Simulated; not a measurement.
A run for the program: R-PBE0/def2-TZVPP on H2O (SMILES O).

Input:
```yaml
crystal:
  periodic: [false, false, false]
  atoms:
    - {symbol: O, position_ang: [-0.00055017, 0.11688585, 0.00000000]}
    - {symbol: H, position_ang: [-0.76280643, -0.47114422, 0.00000000]}
    - {symbol: H, position_ang: [0.76720777, -0.46394262, 0.00000000]}
basis:
  gaussian:
    orbitals: def2-TZVPP
hamiltonian:
  xc: {name: PBE0}
accuracy: high
relax: {f_tol: 0.0005, max_steps: 60}
scf: {lower_state_search: off}
output: {forces: true}
```

It printed:

```
Functional definition: PBE0
[...]
these checks for a lower state are left out or cut short: stability, starts, cluster_reference, orbital_swaps, neighbouring_geometries, increment
integrals: 0.03 GiB planned
994 factors; integrals over basis functions are off by at most 2.0e-9 eV
mean field: 0.13 GiB planned
mean field evaluation 1: about -2074.5299 eV, gradient 5.0e1 eV
mean field evaluation 2: about -2069.5935 eV, gradient 7.3e1 eV
mean field evaluation 4: about -2078.4257 eV, gradient 1.8e-1 eV
mean field evaluation 8: about -2078.4265 eV, gradient 3.6e-3 eV
mean field evaluation 16: about -2078.4265 eV, gradient 9.7e-9 eV
mean field -2078.42651902 eV, -76.3807657658 hartree, gradient 4.4e-9 eV, S^2 0.000000; 0 other end points of the search recorded, 0 dependent functions left out
the calculation of the forces begins
reference -2078.42652054 eV, -76.3807658216 hartree; 5, 5 occupied and 54, 54 virtual orbitals, 994 factors
relax step   1: F+E_penalty+E_count = -2078.42651902 eV  Δ(F+E_penalty+E_count) = +0.000e0 eV  max|allowed force component| = 2.521e-1 eV/Å  Δτ_max = 0.0000 Å  (14 SCF iters, accepted)
these checks for a lower state are left out or cut short: stability, starts, cluster_reference, orbital_swaps, neighbouring_geometries, increment
integrals: 0.03 GiB planned
994 factors; integrals over basis functions are off by at most 2.0e-9 eV
mean field: 0.13 GiB planned
mean field -2078.42804718 eV, -76.3808219248 hartree, gradient 1.2e-8 eV, S^2 0.000000; 0 other end points of the search recorded, 0 dependent functions left out
the calculation of the forces begins
reference -2078.42804870 eV, -76.3808219805 hartree; 5, 5 occupied and 54, 54 virtual orbitals, 994 factors
relax step   2: F+E_penalty+E_count = -2078.42804718 eV  Δ(F+E_penalty+E_count) = -1.528e-3 eV  max|allowed force component| = 5.491e-2 eV/Å  Δτ_max = 0.0048 Å  (17 SCF iters, accepted)
these checks for a lower state are left out or cut short: stability, starts, cluster_reference, orbital_swaps, neighbouring_geometries, increment
integrals: 0.03 GiB planned
994 factors; integrals over basis functions are off by at most 2.0e-9 eV
mean field: 0.13 GiB planned
mean field evaluation 32: about -2078.4281 eV, gradient 3.1e-8 eV
mean field -2078.42812770 eV, -76.3808248836 hartree, gradient 3.1e-8 eV, S^2 0.000000; 0 other end points of the search recorded, 0 dependent functions left out
the calculation of the forces begins
reference -2078.42812921 eV, -76.3808249394 hartree; 5, 5 occupied and 54, 54 virtual orbitals, 994 factors
relax step   3: F+E_penalty+E_count = -2078.42812770 eV  Δ(F+E_penalty+E_count) = -8.051e-5 eV  max|allowed force component| = 1.215e-2 eV/Å  Δτ_max = 0.0015 Å  (15 SCF iters, accepted)
these checks for a lower state are left out or cut short: stability, starts, cluster_reference, orbital_swaps, neighbouring_geometries, increment
integrals: 0.03 GiB planned
994 factors; integrals over basis functions are off by at most 2.0e-9 eV
mean field: 0.13 GiB planned
mean field -2078.42810850 eV, -76.3808241782 hartree, gradient 1.0e-8 eV, S^2 0.000000; 0 other end points of the search recorded, 0 dependent functions left out
the calculation of the forces begins
reference -2078.42811002 eV, -76.3808242339 hartree; 5, 5 occupied and 54, 54 virtual orbitals, 994 factors
relax step   4: F+E_penalty+E_count = -2078.42810850 eV  Δ(F+E_penalty+E_count) = +1.920e-5 eV  max|allowed force component| = 4.164e-2 eV/Å  Δτ_max = 0.0012 Å  (15 SCF iters, rejected (line search))
these checks for a lower state are left out or cut short: stability, starts, cluster_reference, orbital_swaps, neighbouring_geometries, increment
integrals: 0.03 GiB planned
994 factors; integrals over basis functions are off by at most 2.0e-9 eV
mean field: 0.13 GiB planned
mean field -2078.42813072 eV, -76.3808249948 hartree, gradient 3.5e-9 eV, S^2 0.000000; 0 other end points of the search recorded, 0 dependent functions left out
the calculation of the forces begins
reference -2078.42813224 eV, -76.3808250506 hartree; 5, 5 occupied and 54, 54 virtual orbitals, 994 factors
relax step   5: F+E_penalty+E_count = -2078.42813072 eV  Δ(F+E_penalty+E_count) = -3.026e-6 eV  max|allowed force component| = 4.157e-5 eV/Å  Δτ_max = 0.0003 Å  (14 SCF iters, accepted)
Total energy: -2078.42813224 eV, -76.3808250506 hartree
Atom 0 at    -0.000552     0.117245    -0.000000 Å, force    -0.000000     0.000042     0.000000 eV/Å
Atom 1 at    -0.756172    -0.471292     0.000000 Å, force     0.000029    -0.000021    -0.000000 eV/Å
Atom 2 at     0.760575    -0.464153    -0.000000 Å, force    -0.000029    -0.000021     0.000000 eV/Å
Dipole moment:     0.001907    -0.405093    -0.000000 e Å
Checks for a lower state left out: stability, starts, cluster_reference, orbital_swaps, neighbouring_geometries, increment
```

The calculation finished and met its thresholds.

Cost: around 6 core-seconds (rough).
